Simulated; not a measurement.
CH4, charge -1, doublet, at the geometry of the source list (a state made from the parent by changing its charge; the spin is typed, not shown lowest) (a gas-phase anion, which may not be bound at this level). Base run: HF/def2-SVP run with an electronic-structure code.

The program was given this input:
Input:
```yaml
crystal:
  periodic: [false, false, false]
  atoms:
    - {symbol: C, position_ang: [-0.00000000, -0.00000000, 0.00000000]}
    - {symbol: H, position_ang: [-0.70640000, -0.28200000, -0.76870000]}
    - {symbol: H, position_ang: [0.11510000, 1.07520000, 0.00700000]}
    - {symbol: H, position_ang: [-0.36470000, -0.32970000, 0.96310000]}
    - {symbol: H, position_ang: [0.95600000, -0.46350000, -0.20140000]}
basis:
  gaussian:
    orbitals: def2-SVP
hamiltonian:
  xc: hf
total_charge: -1
magnetization: {spin_polarized: true, initial_magnetization: 1}
```

The base run was repeated with changes; each row names its change, and settings that it needs were set with it.

```json
[
 {"change": "base", "basis functions": "34", "E (Eh)": "-39.98575"},
 {"change": "basis = 3-21G", "basis functions": "17", "E (Eh)": "-39.69027"},
 {"change": "basis = def2-SV(P)", "basis functions": "22", "E (Eh)": "-39.97307"},
 {"change": "basis = cc-pVDZ", "basis functions": "34", "E (Eh)": "-40.00996"},
 {"change": "basis = pc-1", "basis functions": "34", "E (Eh)": "-40.01937"},
 {"change": "basis = pcseg-1", "basis functions": "34", "E (Eh)": "-40.02332"},
 {"change": "basis = 6-31G**", "basis functions": "35", "E (Eh)": "-39.95259"},
 {"change": "basis = 6-311G**", "basis functions": "42", "E (Eh)": "-40.05073"},
 {"change": "basis = def2-SVPD", "basis functions": "52", "E (Eh)": "-40.06889"},
 {"change": "basis = aug-pcseg-1", "basis functions": "59", "E (Eh)": "-40.15661"},
 {"change": "basis = aug-cc-pVDZ", "basis functions": "59", "E (Eh)": "-40.16258"},
 {"change": "basis = def2-TZVPD", "basis functions": "73", "E (Eh)": "-40.13666"},
 {"change": "basis = def2-QZVPP", "basis functions": "177", "E (Eh)": "-40.10975"}
]
```

Totals compare only among sets that treat the same electrons; sets with core potentials leave the core out.

A gas-phase anion may not be bound at this level; its values then depend on the basis.
